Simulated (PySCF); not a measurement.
## Which basis set comes closest?

Molecule: `CCCNC`, C4H11N.

Geometry:
```json
{"atom": "C1", "x (Å)": "2.249", "y (Å)": "-0.933", "z (Å)": "0.016"}
{"atom": "C2", "x (Å)": "1.249", "y (Å)": "0.166", "z (Å)": "-0.305"}
{"atom": "C3", "x (Å)": "-0.176", "y (Å)": "-0.183", "z (Å)": "0.091"}
{"atom": "N4", "x (Å)": "-1.104", "y (Å)": "0.855", "z (Å)": "-0.284"}
{"atom": "C5", "x (Å)": "-2.473", "y (Å)": "0.579", "z (Å)": "0.061"}
{"atom": "H6", "x (Å)": "3.272", "y (Å)": "-0.640", "z (Å)": "-0.261"}
{"atom": "H7", "x (Å)": "2.011", "y (Å)": "-1.861", "z (Å)": "-0.528"}
{"atom": "H8", "x (Å)": "2.252", "y (Å)": "-1.173", "z (Å)": "1.091"}
{"atom": "H9", "x (Å)": "1.546", "y (Å)": "1.098", "z (Å)": "0.211"}
{"atom": "H10", "x (Å)": "1.260", "y (Å)": "0.399", "z (Å)": "-1.382"}
{"atom": "H11", "x (Å)": "-0.205", "y (Å)": "-0.425", "z (Å)": "1.180"}
{"atom": "H12", "x (Å)": "-0.477", "y (Å)": "-1.115", "z (Å)": "-0.424"}
{"atom": "H13", "x (Å)": "-0.809", "y (Å)": "1.741", "z (Å)": "0.120"}
{"atom": "H14", "x (Å)": "-2.830", "y (Å)": "-0.302", "z (Å)": "-0.499"}
{"atom": "H15", "x (Å)": "-2.649", "y (Å)": "0.368", "z (Å)": "1.140"}
{"atom": "H16", "x (Å)": "-3.116", "y (Å)": "1.426", "z (Å)": "-0.226"}
```

Geometry PBE0-D3(BJ)/def2-SVP throughout; GIAO in PySCF, gas phase, one conformer, non-relativistic; equivalent atoms averaged; functional PBE0.

Reference values (measured; solution, not stated per compound (mostly CDCl3 or CCl4); Pretsch, Buehlmann, Badertscher, Structure Determination of Organic Compounds, 4th ed. (2009)): δ(C3) = 54.0 ppm, δ(C2) = 23.2 ppm, δ(C1) = 12.5 ppm. Computed shifts are taken against TMS, calculated as an isolated molecule at each level.

**Question.** How do the basis sets STO-3G, 6-31G, pcSseg-0, 6-31G*, def2-SVP, cc-pVDZ, pcSseg-1, 6-311+G(2d,p), aug-cc-pVDZ, def2-TZVP, IGLO-III, cc-pVTZ perform against the reference? Times are CPU seconds on 1 thread of an x86-64 server CPU, shared host.

**Answer.** 
| basis set | functions | C3 | C2 | C1 | mean abs. error C | core-s |
| --- | --- | --- | --- | --- | --- | --- |
| STO-3G | 36 | 45.6 | 26.1 | 19.5 | 6.1 | 2 |
| 6-31G | 67 | 53.5 | 25.8 | 14.0 | 1.5 | 4.1 |
| pcSseg-0 | 67 | 57.7 | 27.0 | 14.9 | 3.3 | 8 |
| 6-31G* | 92 | 52.8 | 25.3 | 13.4 | 1.4 | 5.6 |
| def2-SVP | 125 | 54.2 | 25.7 | 13.0 | 1.1 | 7.8 |
| cc-pVDZ | 125 | 56.2 | 28.2 | 14.2 | 3.0 | 13 |
| pcSseg-1 | 140 | 57.5 | 27.6 | 13.6 | 3.0 | 19 |
| 6-311+G(2d,p) | 201 | 56.8 | 27.5 | 12.6 | 2.4 | 15 |
| aug-cc-pVDZ | 214 | 55.5 | 28.1 | 13.0 | 2.3 | 30 |
| def2-TZVP | 221 | 58.4 | 28.4 | 13.4 | 3.5 | 18 |
| IGLO-III | 285 | 59.3 | 28.8 | 13.5 | 4.0 | 47 |
| cc-pVTZ | 304 | 57.6 | 28.0 | 13.3 | 3.1 | 47 |

For 13C the closest is def2-SVP (1.1 ppm) and the furthest STO-3G (6.1 ppm). Where a smaller basis beats a larger one, errors probably cancel. One molecule is a small sample, and vibrational and solvent effects are absent from the calculation.

A small basis that lands close on one nucleus may do so by chance; judge by the trend and by all nuclei.
